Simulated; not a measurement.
Two structures, one formula

Two isomers of C3H3F, closed shell, relaxed at PBE0-D4/def2-TZVP (vibrations not checked).

A:

```
7
angstrom
C -0.6286 0.6910 -0.0713
C 0.3275 -0.3986 0.0010
C 1.1095 -1.3064 0.0448
F -0.4527 1.5844 0.9657
H -1.6504 0.3033 -0.0153
H -0.5113 1.2367 -1.0126
H 1.8060 -2.1105 0.0879
```

B:

```
atom    x (Å)    y (Å)    z (Å)
  F1  -1.4873  -1.2902   0.7625
  C2  -0.4902  -0.5915   0.2872
  C3   0.7233  -0.5579  -0.1149
  C4  -0.0997   0.7527  -0.1300
  H5   1.6838  -0.9852  -0.3352
  H6   0.1122   1.5199   0.6169
  H7  -0.4420   1.1522  -1.0864
```

Basis: def2-TZVPP; cores frozen in the correlated methods. B3LYP uses VWN-RPA correlation.

(1) Which structure is lower at CCSD(T), and by how much? (An estimate is asked for; the value comes from the calculation.)

The T1 diagnostic stays at or below 0.012.

Answers

(1) The calculation gives: A, by 90.6 kJ/mol (electronic energy, against the other). By their contacts, A is C₃H₃F (C#CCF) and B is C₃H₃F (FC1=CC1).

All methods give the same order:

```csv
method,E(B) − E(A) (kJ/mol)
PBE-D4,61.3
r2SCAN-D4,71.8
PBE0-D4,63.1
B3LYP-D4,87.9
wB97M-V,80.7
HF,111.7
MP2,90.2
CCSD,93.4
CCSD(T),90.6
```

Timing: 12 timed runs behind this (inputs of 7 atoms) needed 1.1 to 24 s of wall time each (median 2.3 s), on 2 threads of Arm Neoverse V2 or Intel Xeon Platinum 8259CL. For example: PBE-D4/def2-TZVPP (2 runs), 1.1 to 1.7 s each; CCSD(T)/def2-TZVPP (2 runs), 14 to 24 s each. This isn't a like-for-like benchmark. The hosts were shared with other jobs. The program was a development build.
